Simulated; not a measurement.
**Molecular dynamics of C2H5FO2**

Input:

```yaml
crystal:
  periodic: [false, false, false]
  atoms:
    - { symbol: C, position_ang: [-0.15312, 0.235608, -1.741008] }
    - { symbol: F, position_ang: [1.126959, 0.07066, -1.071575] }
    - { symbol: H, position_ang: [-0.926458, 0.169713, -0.975684] }
    - { symbol: H, position_ang: [-0.236542, -0.56494, -2.475359] }
    - { symbol: H, position_ang: [-0.139524, 1.212438, -2.223499] }
    - { symbol: O, position_ang: [1.022367, -0.257742, 1.58165] }
    - { symbol: C, position_ang: [-0.259678, -0.244515, 1.985309] }
    - { symbol: O, position_ang: [-1.241918, -0.104267, 1.254225] }
    - { symbol: H, position_ang: [1.127877, -0.14034, 0.599563] }
    - { symbol: H, position_ang: [-0.320063, -0.376616, 3.066479] }
basis:
  gaussian: { orbitals: "6-31G" }
hamiltonian:
  xc: pbe0
md:
  timestep: 0.5
  n_steps: 150
  ensemble: nve
  temperature: 300.0
  initial_velocities: maxwell_boltzmann
  seed: 616203
  masses: [{ species: H, mass: 10.0 }]
scf:
  lower_state_search: "off"
```

Command:

```bash
$ dft run input.yaml --threads 1 --pin off --max-ram 2048MiB --backend cpu --events-out ev --progress --plain --runs-dir out
```

It starts from a relaxed structure.

Output, in part (one step line in 6, the closing report, with atoms numbered from 0):

```
md step     0: t =     0.00 fs  T =   300.0 K  F+E_penalty+E_count = -8954.02646382 eV  E_kin = 0.310224 eV  conserved = -8953.71623982 eV  (14 SCF iters)
md step     6: t =     3.00 fs  T =   221.9 K  F+E_penalty+E_count = -8953.94548015 eV  E_kin = 0.229505 eV  conserved = -8953.71597550 eV  (15 SCF iters)
md step    12: t =     6.00 fs  T =   125.0 K  F+E_penalty+E_count = -8953.84496071 eV  E_kin = 0.129307 eV  conserved = -8953.71565341 eV  (15 SCF iters)
md step    18: t =     9.00 fs  T =   146.9 K  F+E_penalty+E_count = -8953.86793577 eV  E_kin = 0.151941 eV  conserved = -8953.71599444 eV  (15 SCF iters)
md step    24: t =    12.00 fs  T =   151.7 K  F+E_penalty+E_count = -8953.87297271 eV  E_kin = 0.156921 eV  conserved = -8953.71605184 eV  (15 SCF iters)
md step    30: t =    15.00 fs  T =    98.3 K  F+E_penalty+E_count = -8953.81740653 eV  E_kin = 0.101600 eV  conserved = -8953.71580615 eV  (15 SCF iters)
md step    36: t =    18.00 fs  T =    91.5 K  F+E_penalty+E_count = -8953.81041305 eV  E_kin = 0.094622 eV  conserved = -8953.71579130 eV  (15 SCF iters)
md step    42: t =    21.00 fs  T =   141.6 K  F+E_penalty+E_count = -8953.86237074 eV  E_kin = 0.146399 eV  conserved = -8953.71597127 eV  (15 SCF iters)
md step    48: t =    24.00 fs  T =   165.4 K  F+E_penalty+E_count = -8953.88705884 eV  E_kin = 0.171051 eV  conserved = -8953.71600738 eV  (15 SCF iters)
md step    54: t =    27.00 fs  T =   147.9 K  F+E_penalty+E_count = -8953.86879447 eV  E_kin = 0.152959 eV  conserved = -8953.71583567 eV  (14 SCF iters)
md step    60: t =    30.00 fs  T =   164.4 K  F+E_penalty+E_count = -8953.88588570 eV  E_kin = 0.170024 eV  conserved = -8953.71586154 eV  (15 SCF iters)
md step    66: t =    33.00 fs  T =   199.1 K  F+E_penalty+E_count = -8953.92196833 eV  E_kin = 0.205874 eV  conserved = -8953.71609416 eV  (14 SCF iters)
md step    72: t =    36.00 fs  T =   158.1 K  F+E_penalty+E_count = -8953.87946755 eV  E_kin = 0.163531 eV  conserved = -8953.71593704 eV  (15 SCF iters)
md step    78: t =    39.00 fs  T =   112.8 K  F+E_penalty+E_count = -8953.83239955 eV  E_kin = 0.116685 eV  conserved = -8953.71571407 eV  (14 SCF iters)
md step    84: t =    42.00 fs  T =   156.7 K  F+E_penalty+E_count = -8953.87797607 eV  E_kin = 0.162003 eV  conserved = -8953.71597278 eV  (15 SCF iters)
md step    90: t =    45.00 fs  T =   178.9 K  F+E_penalty+E_count = -8953.90113137 eV  E_kin = 0.185015 eV  conserved = -8953.71611617 eV  (15 SCF iters)
md step    96: t =    48.00 fs  T =   113.4 K  F+E_penalty+E_count = -8953.83312537 eV  E_kin = 0.117288 eV  conserved = -8953.71583761 eV  (15 SCF iters)
md step   102: t =    51.00 fs  T =    82.2 K  F+E_penalty+E_count = -8953.80068534 eV  E_kin = 0.084974 eV  conserved = -8953.71571146 eV  (15 SCF iters)
md step   108: t =    54.00 fs  T =   143.9 K  F+E_penalty+E_count = -8953.86476070 eV  E_kin = 0.148800 eV  conserved = -8953.71596091 eV  (15 SCF iters)
md step   114: t =    57.00 fs  T =   183.5 K  F+E_penalty+E_count = -8953.90584213 eV  E_kin = 0.189726 eV  conserved = -8953.71611605 eV  (14 SCF iters)
md step   120: t =    60.00 fs  T =   131.7 K  F+E_penalty+E_count = -8953.85206870 eV  E_kin = 0.136210 eV  conserved = -8953.71585830 eV  (14 SCF iters)
md step   126: t =    63.00 fs  T =   105.0 K  F+E_penalty+E_count = -8953.82426071 eV  E_kin = 0.108555 eV  conserved = -8953.71570582 eV  (15 SCF iters)
md step   132: t =    66.00 fs  T =   168.8 K  F+E_penalty+E_count = -8953.89054334 eV  E_kin = 0.174536 eV  conserved = -8953.71600719 eV  (15 SCF iters)
md step   138: t =    69.00 fs  T =   190.6 K  F+E_penalty+E_count = -8953.91327786 eV  E_kin = 0.197147 eV  conserved = -8953.71613122 eV  (15 SCF iters)
md step   144: t =    72.00 fs  T =   117.0 K  F+E_penalty+E_count = -8953.83678520 eV  E_kin = 0.120961 eV  conserved = -8953.71582388 eV  (15 SCF iters)
md step   150: t =    75.00 fs  T =    83.0 K  F+E_penalty+E_count = -8953.80158238 eV  E_kin = 0.085828 eV  conserved = -8953.71575408 eV  (14 SCF iters)
Total energy: -8953.80159665 eV, -329.0461395722 hartree
Atom 0 at    -0.147057     0.254394    -1.708857 Å, force    -1.351020    -1.785387    -0.088325 eV/Å
Atom 1 at     1.168879     0.091049    -1.183331 Å, force     0.656359    -0.069810     0.903494 eV/Å
Atom 2 at    -0.911382     0.229971    -0.872059 Å, force     1.023002    -0.007679    -0.905965 eV/Å
Atom 3 at    -0.283144    -0.621267    -2.414831 Å, force    -0.147031     1.084079     0.716936 eV/Å
Atom 4 at    -0.149281     1.182806    -2.233614 Å, force    -0.178473     0.741454    -0.487235 eV/Å
Atom 5 at     0.983371    -0.233978     1.627610 Å, force     1.901060     0.135532    -1.049141 eV/Å
Atom 6 at    -0.282545    -0.212414     1.957963 Å, force    -1.364606    -1.005878     1.117412 eV/Å
Atom 7 at    -1.266357    -0.111440     1.221792 Å, force     0.178747     0.275799     0.060850 eV/Å
Atom 8 at     1.198768    -0.171306     0.663061 Å, force    -0.154966     0.192801    -0.132223 eV/Å
Atom 9 at    -0.307641    -0.446348     3.033847 Å, force    -0.563074     0.439089    -0.135805 eV/Å
Dipole moment:    -0.018170     0.030615    -0.234361 e Å
```

All steps were run. The conserved energy stayed within 0.059 meV per atom of its start (net change 0.049 meV per atom), so the integration is sound. The temperature averaged 0.46 of the 300 K drawn at the start: a run that starts near a minimum puts about half its kinetic energy into the potential. A run of 0.075 ps of so small a system gives no equilibrium averages. Limits of this set-up: no polarisation functions.

The same pairs are bonded in the first frame and the last. Pairs count as bonded within 1.25 times the sum of covalent radii (0.12 Å more for H–H).

Last frame:

```xyz
10
Properties=species:S:1:pos:R:3
C -0.147 0.254 -1.709
F 1.169 0.091 -1.183
H -0.911 0.230 -0.872
H -0.283 -0.621 -2.415
H -0.149 1.183 -2.234
O 0.983 -0.234 1.628
C -0.282 -0.212 1.958
O -1.266 -0.111 1.222
H 1.199 -0.171 0.663
H -0.308 -0.446 3.034
```

Time of the run: 6.9 min on 1 thread of AMD EPYC 7R43 64-Core Processor (Zen 3), with other jobs on the host, peak memory 0.11 GiB.
